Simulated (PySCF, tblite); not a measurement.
# C₃H₄O₃: diradical character, part 2 of 2

tblite 0.8.0 and PySCF 2.14.0. Atoms count from 0.

## Step 8: Diradical character: TPSSh/def2-SVP, geometry of multiplicity 3

Job settings and geometry (Å):

```
{"job": {"kind": "bs", "xc": "TPSSh", "basis": "def2-SVP", "rks": true, "grid": 2}, "charge": 0, "high_spin_multiplicity": 3}
C     -1.971188     0.199129     0.206045
C     -0.534233     0.373707     0.230859
O      0.013914     1.445635     0.438904
O      0.139182    -0.762380    -0.001190
C      1.534085    -0.726274    -0.082543
O      2.190745     0.030002     0.797767
H     -2.594811     1.078092     0.367484
H     -2.411415    -0.781700     0.024272
H      1.927619    -1.737264    -0.215676
H      1.723866     0.890260     0.817823
```

With the program's defaults for keys left out, this is: TPSSh/def2-SVP high-spin, broken-symmetry and restricted single points, gas phase.

Standard output:

```text
high-spin state, multiplicity 3
final grid: 88736 points
cycle   1  E = -342.0371365968  dE = -2.951e-02  |g| = 1.291e-01  |ddm| = 4.954e-01
cycle   2  E = -342.0267440794  dE =  1.039e-02  |g| = 2.080e-01  |ddm| = 2.681e-01
cycle   3  E = -342.0440902673  dE = -1.735e-02  |g| = 4.451e-02  |ddm| = 1.740e-01
cycle   4  E = -342.0448355796  dE = -7.453e-04  |g| = 1.590e-02  |ddm| = 4.502e-02
cycle   5  E = -342.0449394605  dE = -1.039e-04  |g| = 4.407e-03  |ddm| = 1.395e-02
cycle   6  E = -342.0449605237  dE = -2.106e-05  |g| = 1.837e-03  |ddm| = 9.639e-03
cycle   7  E = -342.0449625938  dE = -2.070e-06  |g| = 1.283e-03  |ddm| = 2.952e-03
cycle   8  E = -342.0449634552  dE = -8.614e-07  |g| = 4.823e-04  |ddm| = 1.565e-03
cycle   9  E = -342.0449635696  dE = -1.144e-07  |g| = 1.795e-04  |ddm| = 5.811e-04
cycle  10  E = -342.0449635899  dE = -2.028e-08  |g| = 4.866e-05  |ddm| = 2.207e-04
cycle  11  E = -342.0449635923  dE = -2.395e-09  |g| = 2.389e-05  |ddm| = 1.081e-04
converged SCF energy = -342.0449635923

broken-symmetry state, M_S = 0, start: spins of the second site flipped
final grid: 88736 points
cycle   1  E = -342.0428270079  dE = -2.821e-03  |g| = 1.444e-01  |ddm| = 6.647e-01
cycle   2  E = -341.9897005633  dE =  5.313e-02  |g| = 3.421e-01  |ddm| = 6.279e-01
cycle   3  E = -342.0545408093  dE = -6.484e-02  |g| = 4.280e-02  |ddm| = 4.097e-01
cycle   4  E = -342.0554716372  dE = -9.308e-04  |g| = 1.715e-02  |ddm| = 6.842e-02
cycle   5  E = -342.0555947405  dE = -1.231e-04  |g| = 3.982e-03  |ddm| = 1.524e-02
cycle   6  E = -342.0556038707  dE = -9.130e-06  |g| = 1.876e-03  |ddm| = 5.113e-03
cycle   7  E = -342.0556055638  dE = -1.693e-06  |g| = 7.259e-04  |ddm| = 2.725e-03
cycle   8  E = -342.0556057582  dE = -1.944e-07  |g| = 5.453e-04  |ddm| = 1.092e-03
cycle   9  E = -342.0556059412  dE = -1.830e-07  |g| = 1.938e-04  |ddm| = 5.954e-04
cycle  10  E = -342.0556059626  dE = -2.148e-08  |g| = 5.667e-05  |ddm| = 1.954e-04
cycle  11  E = -342.0556059650  dE = -2.350e-09  |g| = 5.897e-06  |ddm| = 8.873e-05
converged SCF energy = -342.0556059650

<S^2> high spin = 2.0111, broken symmetry = 0.7403
E(HS) - E(BS) = 2335.73 cm-1
J_noodleman = -2335.73 cm-1
J_unprojected = -1167.87 cm-1
J_yamaguchi = -1837.97 cm-1

restricted closed-shell singlet
final grid: 88736 points
cycle   1  E = -340.5715723180  dE =  1.277e+00  |g| = 2.043e+00  |ddm| = 2.849e+00
cycle   2  E = -316.1393205044  dE =  2.443e+01  |g| = 7.444e+00  |ddm| = 2.758e+01
cycle   3  E = -341.1536892025  dE = -2.501e+01  |g| = 1.692e+00  |ddm| = 2.738e+01
cycle   4  E = -341.6822662425  dE = -5.286e-01  |g| = 1.190e+00  |ddm| = 1.666e+00
cycle   5  E = -341.9954676853  dE = -3.132e-01  |g| = 3.761e-01  |ddm| = 9.959e-01
cycle   6  E = -342.0288871851  dE = -3.342e-02  |g| = 2.438e-01  |ddm| = 7.099e-01
cycle   7  E = -342.0179954947  dE =  1.089e-02  |g| = 2.555e-01  |ddm| = 2.884e-01
cycle   8  E = -342.0411896229  dE = -2.319e-02  |g| = 3.832e-02  |ddm| = 3.084e-01
cycle   9  E = -342.0407669905  dE =  4.226e-04  |g| = 4.864e-02  |ddm| = 4.358e-02
cycle  10  E = -342.0416471163  dE = -8.801e-04  |g| = 5.899e-03  |ddm| = 6.191e-02
cycle  11  E = -342.0416595343  dE = -1.242e-05  |g| = 1.226e-03  |ddm| = 7.772e-03
cycle  12  E = -342.0416595324  dE =  1.920e-09  |g| = 1.017e-03  |ddm| = 1.063e-03
cycle  13  E = -342.0416599218  dE = -3.894e-07  |g| = 1.343e-04  |ddm| = 1.417e-03
cycle  14  E = -342.0416599270  dE = -5.203e-09  |g| = 4.107e-05  |ddm| = 1.910e-04
converged SCF energy = -342.0416599270
```

Wall time 32 s (1 thread of Arm Neoverse V1, shared host); peak memory 0.53 GiB.

From this job:

```csv
quantity,value
J (Yamaguchi),-1838 cm⁻¹
"low less high spin, projected",-10.6 kcal/mol
closed shell less high spin (no spin gap: the broken-symmetry state lies far lower),2.1 kcal/mol
```

## Step 9: Diradical character: CASSCF and SC-NEVPT2/x2c-SVPall, X2C (2,2), geometry of multiplicity 3

The job, as its differences from that of step 8:

```diff
@@ -1,2 +1,2 @@
-{"job": {"kind": "bs", "xc": "TPSSh", "basis": "def2-SVP", "rks": true, "grid": 2}, "charge": 0, "high_spin_multiplicity": 3}
+{"job": {"kind": "cas", "basis": "x2c-SVPall", "active": "magnetic", "x2c": true}, "charge": 0, "high_spin_multiplicity": 3}
 C     -1.971188     0.199129     0.206045
```

With the program's defaults for keys left out, this is: CASSCF and SC-NEVPT2/x2c-SVPall spin states, scalar X2C, gas phase.

Standard output:

```text
start orbitals: natural orbitals of the high-spin HF determinant (converged)
active space: 2 electrons in 2 orbitals, 22 closed; orbitals optimised for multiplicities 3 1
macro   0  E = -340.3696698558  dE =  0.000e+00  |g| = 6.521e-02
macro   1  E = -340.3714213457  dE = -1.751e-03  |g| = 3.184e-02
macro   2  E = -340.3719986792  dE = -5.773e-04  |g| = 1.653e-02
macro   3  E = -340.3720557062  dE = -5.703e-05  |g| = 8.273e-03
macro   4  E = -340.3720697950  dE = -1.409e-05  |g| = 3.521e-03
macro   5  E = -340.3720710120  dE = -1.217e-06  |g| = 1.259e-03
macro   6  E = -340.3720711894  dE = -1.774e-07  |g| = 3.528e-04
macro   7  E = -340.3720712116  dE = -2.221e-08  |g| = 1.738e-04
CASSCF converged, mean energy = -340.3720712116
2S+1 = 3  root 0  E(CAS) = -340.37019799  E(NEVPT2) = -341.27061631  occupations 1.000 1.000
2S+1 = 1  root 0  E(CAS) = -340.37394444  E(NEVPT2) = -341.27644738  occupations 1.233 0.767
2S+1 = 1  root 1  E(CAS) = -340.07307283  E(NEVPT2) = -341.23951537  occupations 1.999 0.001
2S+1 = 1  root 2  E(CAS) = -339.89595068  E(NEVPT2) = -341.04464923  occupations 2.000 0.000
D(spin-spin) = -0.0582 cm-1, E/D = 0.008
D(spin-orbit) = 0.0009 cm-1, D(total) = -0.0581 cm-1, E/D = 0.012
```

Run time: 4 s. Hardware: 1 thread of Arm Neoverse V1, shared host; peak memory 0.53 GiB.

Key values:

```csv
quantity,value
J (CASSCF),-411 cm⁻¹
J (NEVPT2),-640 cm⁻¹
low less high spin (NEVPT2),-3.7 kcal/mol
diradical index y0,0.77
zero-field D,-0.058 cm⁻¹
```

## Step 10: Diradical character: CASSCF and SC-NEVPT2/6-31G* (4,4) in dichloromethane, geometry of multiplicity 3

The job, as its differences from that of step 9:

```diff
@@ -1,2 +1,2 @@
-{"job": {"kind": "cas", "basis": "x2c-SVPall", "active": "magnetic", "x2c": true}, "charge": 0, "high_spin_multiplicity": 3}
+{"job": {"kind": "cas", "basis": "6-31G*", "active": "natural", "max": 6, "thr": 0.006, "orbitals": "high", "solvent": "dichloromethane", "x2c": false}, "charge": 0, "high_spin_multiplicity": 3}
 C     -1.971188     0.199129     0.206045
```

Method: CASSCF and SC-NEVPT2/6-31G* spin states, IEF-PCM dichloromethane.

Standard output:

```text
start orbitals: natural orbitals of the high-spin HF determinant (converged)
active space: 4 electrons in 4 orbitals, 21 closed; orbitals optimised for multiplicities 3
macro   0  E = -340.4589950248  dE =  0.000e+00  |g| = 1.122e-01
macro   1  E = -340.4626929805  dE = -3.698e-03  |g| = 3.645e-02
macro   2  E = -340.4630401633  dE = -3.472e-04  |g| = 1.217e-02
macro   3  E = -340.4630619256  dE = -2.176e-05  |g| = 4.121e-03
macro   4  E = -340.4630642832  dE = -2.358e-06  |g| = 1.952e-03
macro   5  E = -340.4630646933  dE = -4.101e-07  |g| = 6.574e-04
macro   6  E = -340.4630648048  dE = -1.115e-07  |g| = 3.052e-04
macro   7  E = -340.4630648419  dE = -3.709e-08  |g| = 1.996e-04
CASSCF converged, mean energy = -340.4630648419
2S+1 = 3  root 0  E(CAS) = -340.46306484  E(NEVPT2) = -341.29471340  occupations 1.950 1.004 1.000 0.046
2S+1 = 3  root 1  E(CAS) = -340.22338280  E(NEVPT2) = -341.09539410  occupations 1.752 1.049 0.998 0.201
2S+1 = 1  root 0  E(CAS) = -340.46517589  E(NEVPT2) = -341.29878180  occupations 1.952 1.188 0.816 0.045
2S+1 = 1  root 1  E(CAS) = -340.23733948  E(NEVPT2) = -341.13886405  occupations 1.853 1.408 0.605 0.134
2S+1 = 1  root 2  E(CAS) = -340.16547071  E(NEVPT2) = -341.20527040  occupations 1.958 1.868 0.092 0.082
D(spin-spin) = -0.0519 cm-1, E/D = 0.019
D(spin-orbit) = 0.0003 cm-1, D(total) = -0.0518 cm-1, E/D = 0.017
```

Wall time 3.7 s (1 thread of Arm Neoverse V1, shared host); peak memory 0.53 GiB.

The solvent's field is frozen at that of the high-spin determinant; only differences between these total energies have meaning.

J and the spin gap of this run are not to be taken as properties: the orbitals were optimised for multiplicity 3 alone, so the other state lies too high.

## Step 11: The levels compared

J for H = −2J S1·S2; the gap is low spin less high spin (projected; unprojected where the broken-symmetry state collapsed; or NEVPT2):

```csv
step,level,geometry,J (cm⁻¹),gap (kcal/mol),time
4,"CASSCF and SC-NEVPT2/def2-SVP (2,2)",geometry of multiplicity 3,-640,-3.7,3.8 s
6,HF/def2-SVP,geometry of multiplicity 3,-217,-1.3,2.4 s
7,BP86/def2-SVP,geometry of multiplicity 3,-2752,-15.8,22 s
8,TPSSh/def2-SVP,geometry of multiplicity 3,-1838,-10.6,32 s
9,"CASSCF and SC-NEVPT2/x2c-SVPall, X2C (2,2)",geometry of multiplicity 3,-640,-3.7,4 s
```

CASSCF times leave out a start SCF that an earlier step had already made.

## Step 12: Summary of results

What follows sums up all 2 parts.

| quantity | value |
| --- | --- |
| J (CASSCF) (step 4, CASSCF and SC-NEVPT2/def2-SVP (2,2), geometry of multiplicity 3) | -412 cm⁻¹ |
| J (NEVPT2) (step 4, CASSCF and SC-NEVPT2/def2-SVP (2,2), geometry of multiplicity 3) | -640 cm⁻¹ |
| low less high spin (NEVPT2) (step 4, CASSCF and SC-NEVPT2/def2-SVP (2,2), geometry of multiplicity 3) | -3.7 kcal/mol |
| diradical index y0 (step 4, CASSCF and SC-NEVPT2/def2-SVP (2,2), geometry of multiplicity 3) | 0.77 |
| J (geometry of multiplicity 3) | -2752 (BP86/def2-SVP) to -217 cm⁻¹ (HF/def2-SVP) |

Step 5 is set aside for J and the spin gap: the orbitals were optimised for multiplicity 3 alone, so the other state lies too high. The spin gap (geometry of multiplicity 3) runs from -15.8 to -1.3 kcal/mol over the levels; with a spread this wide they need not describe the same pair of states. The levels (geometry of multiplicity 3) with a meaningful J put the low-spin state lower (antiferromagnetic coupling), from -2752 to -217 cm⁻¹. The functionals give up to 4 times the NEVPT2 value: they tend to spread the spin over bridges and ligands, while a small active space tends to give too little.
